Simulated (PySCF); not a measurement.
Compound: ethylisocyanate, C3H5NO.
Bonds: C1–C2, C2–N3, N3–C4 (double), C4–O5 (double). Hydrogens: H6, H7, H8 on C1; H9, H10 on C2.

Level of theory: PBE0-D3(BJ)/def2-TZVP geometry optimisation, gas phase in PySCF.

(1) List the bond lengths, angles and torsions at this level.

Answers

(1) 
```tsv
bond	length (Å)
C1–C2	1.515
C2–N3	1.435
N3=C4	1.195
C4=O5	1.169
C1–H6, C1–H7, C1–H8	1.092
C2–H9, C2–H10	1.093
```

Bonds in one row agree within 0.01 Å and their mean is given. A selection of angles:
```tsv
angle	degrees
C2–C1–H6	110.1
C2–C1–H7	110.8
H6–C1–H7	108.3
C1–C2–N3	113.3
C1–C2–H9	110.4
C1–C2–H10	110.5
N3–C2–H9	107.5
H9–C2–H10	106.6
C2–N3–C4	139.5
N3–C4–O5	174.0
```

Torsions: C1–C2–N3–C4 -27° (synperiplanar). The mirror-image conformer, all signs reversed, is as good.

Of the pairs four or more bonds apart, C4···H8 is among the closest relative to their van der Waals radii: 2.98 Å, 103 % of the sum of Bondi's values. The 2 C–N bonds span 1.195 Å (N3=C4, drawn double) to 1.435 Å (C2–N3, drawn single), a spread of 0.240 Å. N3 (isocyanate nitrogen) is bent (angle 139.5°).

Point group: C1 (no symmetry element, even within 0.4 Å). No PBE0-D3(BJ)/def2-TZVP frequencies stand behind this structure, so it isn't proved a minimum. One conformer, not necessarily the lowest.

The run took 85 s wall on an Arm Neoverse V1 with one thread, no GPU, shared host with 32 logical CPUs at a one-minute load of 22, and the process peaked at 0.70 GiB of memory. That covers the optimisation of the geometry.
